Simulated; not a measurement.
Born–Oppenheimer molecular dynamics of ClH₄OSi (7 atoms, charge 0, multiplicity 2). It starts at the highest image of a converged band, a first-order saddle point between two minima.

These are results of UKS B3LYP/def2-mTZVP, not measurements.

* ensemble: NVE (velocity Verlet)
* time step: 0.5 fs
* steps asked: 200
* starting velocities drawn for: 300 K
* seed: 7735

First frame:

```xyz
7
Properties=species:S:1:pos:R:3
Si -0.011 -0.019 -0.070
H -0.026 0.018 1.861
H 1.402 0.069 -0.493
O -0.794 1.277 -0.732
H -1.757 1.321 -0.666
H -0.649 -1.316 -0.418
Cl -0.017 -0.029 3.295
```

**Question.** What does the run give?

**Answer.** All steps were run.

```
steps done                                               : 200
time covered                                             : 100 fs
mean temperature over the second half                    : 176 K
spread of the potential energy over the second half      : 2.2 meV per atom
mean potential energy of the second half above the start : 11.5 meV per atom
```

The conserved energy stayed within 0.12 meV per atom of its start (net change 0.038 meV per atom), so the integration is sound. A run of 0.1 ps of so small a system gives no equilibrium averages.

**Question.** What happens to the structure?

**Answer.** Between its relaxed ends the band would form H2–Cl7 and break Si1–H2. These pairs go: H2–Cl7 1.43 → 1.32 Å, Si1–H2 1.93 → 2.46 Å. In the last frame they stand as after the step (other bonds may differ from the relaxed reactants and products). It ends as ClH + H3OSi. Pairs count as bonded within 1.25 times the sum of covalent radii (0.12 Å more for H–H). The details hang on the random start.

**Question.** How do temperature and energy run in time?

**Answer.** 
```tsv
time (fs)	T (K)	potential energy less start (eV)	conserved less start (meV/atom)
0	300	0.000	0.00
5	166	0.087	0.05
10	65	0.153	0.09
15	176	0.081	0.08
20	194	0.069	0.07
25	127	0.112	0.06
30	144	0.101	0.02
35	205	0.061	0.02
40	180	0.078	0.06
45	87	0.138	0.10
50	138	0.105	0.09
55	223	0.050	0.04
60	186	0.074	0.03
65	160	0.090	0.03
70	178	0.079	0.04
75	165	0.088	0.08
80	138	0.105	0.10
85	146	0.100	0.08
90	203	0.063	0.03
95	198	0.066	0.02
100	192	0.070	0.04
```

Run time: 7.1 min on 2 threads of Intel(R) Xeon(R) Platinum 8259CL CPU @ 2.50GHz (Skylake/Cascade Lake), with other jobs on the host, peak memory 0.21 GiB.
